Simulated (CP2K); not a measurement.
# CH7AlSi (SMILES [CH3][AlH][SiH3]): PBE0/TZV2P-MOLOPT-PBE0-GTH (core potential)

Aim: the energy change on altering one bond length of CH7AlSi at PBE0/TZV2P-MOLOPT-PBE0-GTH (core potential), from 2 runs. 

The results are computed with CP2K 2026.2.

2 further runs of the same task are left out: 2 set aside as unsound or not needed.

## 1. The molecule

The species is CH7AlSi (10 atoms), meant as a singlet with charge 0. SMILES: `[CH3][AlH][SiH3]`. The coordinates come from a PBE0-D4/def2-TZVP relaxation.

Bond lengths: C1–Al2 1.953 Å, Al2–Si3 2.461 Å, C1–H4 1.096 Å, C1–H5 1.092 Å, C1–H6 1.096 Å, Al2–H7 1.593 Å, Si3–H8 1.494 Å, Si3–H9 1.494 Å, Si3–H10 1.490 Å. Some angles: C1–Al2–Si3 120.6°, C1–Al2–H7 118.9°, Si3–Al2–H7 120.4°, Al2–C1–H4 110.5°, Al2–C1–H5 113.7°, Al2–C1–H6 110.2°, Al2–Si3–H8 110.9°, Al2–Si3–H9 110.7°, Al2–Si3–H10 114.1°, H4–C1–H5 108.0°.

## 2. A single-point energy at PBE0/TZV2P-MOLOPT-PBE0-GTH (core potential)

qs.inp

```
&FORCE_EVAL
    METHOD QUICKSTEP
    &DFT
        BASIS_SET_FILE_NAME BASIS_MOLOPT_UZH
        BASIS_SET_FILE_NAME BASIS_ADMM_UZH
        POTENTIAL_FILE_NAME POTENTIAL_UZH
        ! Quickstep
        &QS
            METHOD GPW
            EPS_DEFAULT 1.0E-10
        &END
        &MGRID
            CUTOFF 400
            REL_CUTOFF 50
            NGRIDS 4
        &END
        &POISSON
            PERIODIC NONE
            POISSON_SOLVER MULTIPOLE
        &END
        ! SCF settings
        &SCF
            SCF_GUESS ATOMIC
            EPS_SCF 1.0E-06
            MAX_SCF 30
            &OT
                MINIMIZER DIIS
                PRECONDITIONER FULL_SINGLE_INVERSE
            &END
            &OUTER_SCF
                EPS_SCF 1.0E-06
                MAX_SCF 10
            &END
        &END
        &XC
            &XC_FUNCTIONAL
                &PBE
                    SCALE_X 0.75
                    SCALE_C 1.0
                &END
            &END
            ! exact exchange
            &HF
                FRACTION 0.25
                &SCREENING
                    EPS_SCHWARZ 1.0E-09
                &END
                &MEMORY
                    MAX_MEMORY 1050
                &END
            &END
        &END
        &AUXILIARY_DENSITY_MATRIX_METHOD
            ADMM_TYPE ADMMS
            EXCH_CORRECTION_FUNC PBEX
        &END
        ! extra output
        &PRINT
            &MOMENTS
                PERIODIC F
                REFERENCE COM
                MAX_MOMENT 1
            &END
            &MO_CUBES
                NLUMO 1
                NHOMO -1
                WRITE_CUBE F
            &END
            &HIRSHFELD OFF
            &END
        &END
    &END
    &SUBSYS
        &CELL
            ABC 11.6 11.4 11.3
            PERIODIC NONE
        &END
        &COORD
            C      4.103600     6.809500     4.577200
            Al     5.941100     6.151800     4.648700
            Si     6.693700     4.735000     6.515000
            H      3.622800     6.501600     3.642100
            H      3.481400     6.466400     5.406200
            H      4.094000     7.905300     4.579200
            H      6.948900     6.551500     3.481900
            H      5.866900     3.494700     6.610600
            H      6.532200     5.447300     7.818100
            H      8.118600     4.308700     6.420000
        &END
        &KIND C
            BASIS_SET ORB TZV2P-MOLOPT-PBE0-GTH-q4
            BASIS_SET AUX_FIT admm-tzp-q4
            POTENTIAL GTH-PBE0-q4
        &END
        &KIND Al
            BASIS_SET ORB TZV2P-MOLOPT-PBE0-GTH-q3
            BASIS_SET AUX_FIT admm-tzp-q3
            POTENTIAL GTH-PBE0-q3
        &END
        &KIND Si
            BASIS_SET ORB TZV2P-MOLOPT-PBE0-GTH-q4
            BASIS_SET AUX_FIT admm-tzp-q4
            POTENTIAL GTH-PBE0-q4
        &END
        &KIND H
            BASIS_SET ORB TZV2P-MOLOPT-PBE0-GTH-q1
            BASIS_SET AUX_FIT admm-tzp-q1
            POTENTIAL GTH-PBE0-q1
        &END
    &END
&END
&GLOBAL
    PROJECT qs
    RUN_TYPE ENERGY
    PRINT_LEVEL MEDIUM
&END
```

On the command line:

```sh
$ OMP_NUM_THREADS=1 cp2k.psmp qs.inp > qs.out
```

Log:

```text
CP2K| version string:                                       CP2K version 2026.2
[...]
 GLOBAL| Method name                                                        CP2K
[...]
 GLOBAL| Run type                                                         ENERGY
[...]
 DFT| Spin restricted Kohn-Sham (RKS) calculation                            RKS
 DFT| Multiplicity                                                             1
[...]
 DFT| Charge                                                                   0
[...]
 FUNCTIONAL| PBE:
 QS| Method:                                                                 GPW
[...]
 QS| Density cutoff [a.u.]:                                                200.0
[...]
 QS| Relative density cutoff [a.u.]:                                        25.0
[...]
                             - Atoms:                                         10
[...]
                             - Spherical basis functions:                    185
[...]
 Number of electrons:                                                         18
[...]
     1 OT DIIS     0.80E-01   13.7     0.10643639       -14.0612384204 -1.41E+01
[...]
    27 OT DIIS     0.80E-01    8.0     0.00000068       -15.7998091560 -3.57E-10
  *** SCF run converged in    27 steps ***
[...]
  Overlap energy of the core charge distribution:               0.00000097991294
  Self energy of the core charge distribution:                -38.73952240802112
  Core Hamiltonian energy:                                     10.88218073312861
  Hartree energy:                                              18.22454446662302
  Exchange-correlation energy:                                 -4.74845421608499
  Hartree-Fock Exchange energy:                                -1.41855871155669
  Total energy:                                               -15.79980915599822
[...]
                     Mulliken Population Analysis
 #  Atom  Element  Kind  Atomic population                           Net charge
       1     C        1          4.389107                             -0.389107
       2     Al       2          2.737082                              0.262918
       3     Si       3          3.795032                              0.204968
       4     H        4          0.934702                              0.065298
       5     H        4          0.932733                              0.067267
       6     H        4          0.934882                              0.065118
       7     H        4          1.081951                             -0.081951
       8     H        4          1.065024                             -0.065024
       9     H        4          1.065266                             -0.065266
      10     H        4          1.064222                             -0.064222
 # Total charge                             18.000000                 -0.000000
[...]
  Dipole moment [Debye]
    X= -0.7841307E+00 Y=  0.4925578E+00 Z= -0.3823297E+00  Total=      1.0018234
[...]
 HOMO - LUMO gap [eV] :    5.606671
 ENERGY| Total FORCE_EVAL ( QS ) energy [hartree]            -15.799809155998224
[...]
```

Run time: 4.1 min. Hardware: 1 thread of Intel Xeon at 2.70GHz, shared host; peak memory 1.3 GiB.

## 3. The distorted shape at the same level

run.inp

```
&FORCE_EVAL
  METHOD QS
  &DFT
    BASIS_SET_FILE_NAME BASIS_MOLOPT_UZH
    BASIS_SET_FILE_NAME BASIS_ADMM_UZH
    POTENTIAL_FILE_NAME POTENTIAL_UZH
    &QS
      METHOD GPW
      EPS_DEFAULT 1.0E-10
    &END QS
    &MGRID
      CUTOFF 400
      REL_CUTOFF 50
      NGRIDS 4
    &END MGRID
    &POISSON
      PERIODIC NONE
      POISSON_SOLVER MULTIPOLE
    &END POISSON
    &SCF
      SCF_GUESS ATOMIC
      EPS_SCF 1.0E-06
      MAX_SCF 40
      &OT
        MINIMIZER DIIS
        PRECONDITIONER FULL_SINGLE_INVERSE
      &END OT
      &OUTER_SCF
        EPS_SCF 1.0E-06
        MAX_SCF 8
      &END OUTER_SCF
    &END SCF
    &XC
      &XC_FUNCTIONAL
        &PBE
          SCALE_X 0.75
          SCALE_C 1.0
        &END PBE
      &END XC_FUNCTIONAL
      &HF
        FRACTION 0.25
        &SCREENING
          EPS_SCHWARZ 1.0E-09
        &END SCREENING
        &MEMORY
          MAX_MEMORY 1050
        &END MEMORY
      &END HF
    &END XC
    &AUXILIARY_DENSITY_MATRIX_METHOD
      ADMM_TYPE ADMMS
      EXCH_CORRECTION_FUNC PBEX
    &END AUXILIARY_DENSITY_MATRIX_METHOD
    &PRINT
      &MOMENTS
        PERIODIC F
        REFERENCE COM
        MAX_MOMENT 1
      &END MOMENTS
      &MO_CUBES
        NLUMO 3
        NHOMO -1
        WRITE_CUBE F
      &END MO_CUBES
      &HIRSHFELD OFF
      &END HIRSHFELD
    &END PRINT
  &END DFT
  &SUBSYS
    &CELL
      ABC 11.6 11.4 11.7
      PERIODIC NONE
    &END CELL
    &COORD
      C      4.103600     6.809500     4.581725
      Al     5.941100     6.151800     4.653225
      Si     6.693700     4.735000     6.519525
      H      3.622800     6.501600     3.646625
      H      3.481400     6.466400     5.410725
      H      4.094000     7.905300     4.583725
      H      6.948900     6.551500     3.486425
      H      5.866900     3.494700     6.615125
      H      6.483747     5.661001     8.213575
      H      8.118600     4.308700     6.424525
    &END COORD
    &KIND C
      BASIS_SET ORB TZV2P-MOLOPT-PBE0-GTH-q4
      BASIS_SET AUX_FIT admm-tzp-q4
      POTENTIAL GTH-PBE0-q4
    &END KIND
    &KIND Al
      BASIS_SET ORB TZV2P-MOLOPT-PBE0-GTH-q3
      BASIS_SET AUX_FIT admm-tzp-q3
      POTENTIAL GTH-PBE0-q3
    &END KIND
    &KIND Si
      BASIS_SET ORB TZV2P-MOLOPT-PBE0-GTH-q4
      BASIS_SET AUX_FIT admm-tzp-q4
      POTENTIAL GTH-PBE0-q4
    &END KIND
    &KIND H
      BASIS_SET ORB TZV2P-MOLOPT-PBE0-GTH-q1
      BASIS_SET AUX_FIT admm-tzp-q1
      POTENTIAL GTH-PBE0-q1
    &END KIND
  &END SUBSYS
&END FORCE_EVAL

&GLOBAL
  PROJECT run
  RUN_TYPE ENERGY
  PRINT_LEVEL MEDIUM
&END GLOBAL
```

On the command line:

```sh
$ OMP_NUM_THREADS=1 cp2k.psmp run.inp > run.out
```

Log, cut to the lines that bear on the results:

```text
CP2K| version string:                                       CP2K version 2026.2
[...]
 GLOBAL| Method name                                                        CP2K
[...]
 GLOBAL| Run type                                                         ENERGY
[...]
 DFT| Spin restricted Kohn-Sham (RKS) calculation                            RKS
 DFT| Multiplicity                                                             1
[...]
 DFT| Charge                                                                   0
[...]
 FUNCTIONAL| PBE:
 QS| Method:                                                                 GPW
[...]
 QS| Density cutoff [a.u.]:                                                200.0
[...]
 QS| Relative density cutoff [a.u.]:                                        25.0
[...]
                             - Atoms:                                         10
[...]
                             - Spherical basis functions:                    185
[...]
 Number of electrons:                                                         18
[...]
     1 OT DIIS     0.80E-01   13.3     0.11688966       -13.9563882165 -1.40E+01
[...]
    32 OT DIIS     0.80E-01    7.6     0.00000095       -15.7640726884 -4.16E-10
  *** SCF run converged in    32 steps ***
[...]
  Overlap energy of the core charge distribution:               0.00000096887932
  Self energy of the core charge distribution:                -38.73952240802112
  Core Hamiltonian energy:                                     10.70488776472644
  Hartree energy:                                              18.35951734941100
  Exchange-correlation energy:                                 -4.69151626474914
  Hartree-Fock Exchange energy:                                -1.39744009867871
  Total energy:                                               -15.76407268843221
[...]
                     Mulliken Population Analysis
 #  Atom  Element  Kind  Atomic population                           Net charge
       1     C        1          4.387024                             -0.387024
       2     Al       2          2.731642                              0.268358
       3     Si       3          3.836120                              0.163880
[...]
  Dipole moment [Debye]
    X= -0.7519826E+00 Y=  0.2292730E+00 Z= -0.1049324E+01  Total=      1.3111538
[...]
 HOMO - LUMO gap [eV] :    5.468203
 ENERGY| Total FORCE_EVAL ( QS ) energy [hartree]            -15.764072688432211
[...]
```

Wall time 4.6 min (1 thread of Intel Xeon at 2.70GHz, shared host); peak memory 1.4 GiB.

## 4. What came out

Level: PBE0/TZV2P-MOLOPT-PBE0-GTH (core potential).

| quantity | value |
| --- | --- |
| first shape: total energy | -15.79981 Eh |
| first shape: dipole moment | 1.00 D |
| first shape: HOMO energy | -7.34 eV |
| first shape: LUMO energy | -1.73 eV |
| first shape: HOMO–LUMO gap | 5.61 eV |
| distorted shape: total energy | -15.76407 Eh |
| distorted shape: dipole moment | 1.31 D |
| distorted shape: HOMO energy | -7.41 eV |
| distorted shape: LUMO energy | -1.94 eV |
| distorted shape: HOMO–LUMO gap | 5.47 eV |
| energy change with the Si3–H9 bond stretched from 1.494 to 1.942 Å | 0.972 eV |

With the Si3–H9 bond stretched from 1.494 to 1.942 Å the energy rises by 0.97 eV (22.4 kcal/mol).
